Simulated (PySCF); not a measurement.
Constitutional and geometric isomers with formula C3H6O. Gas-phase values, no solvent. One relaxed conformer stands for each flexible species; it need not be the lowest. Strings in code marks are SMILES.

The S1–T1 gap (TDA) from two functionals at the same geometries (B3LYP-D3(BJ)/def2-TZVP), both in PySCF: PBE-D3(BJ)/def2-TZVP and M06-2X/def2-TZVP. Excitations are Tamm–Dancoff values on a coarser integration grid. The basis has no diffuse functions, so Rydberg states are missing or too high.

```tsv
species	PBE-D3(BJ)/def2-TZVP (eV)	M06-2X/def2-TZVP (eV)
`CC(C)=O`	0.63	0.48
`C1COC1`	0.25	0.45
`C(/O)=C\C` (C–C–O–H torsion 180°)	1.00	1.55
`C/C=C\O` (C–C–O–H torsion 0°)	0.83	1.46
```

Over these rows, drawn at random from the members with no instability flagged (it was tested for open shells, ions and some series alone), PBE minus M06-2X: mean -0.31 eV, from -0.63 eV to +0.15 eV.
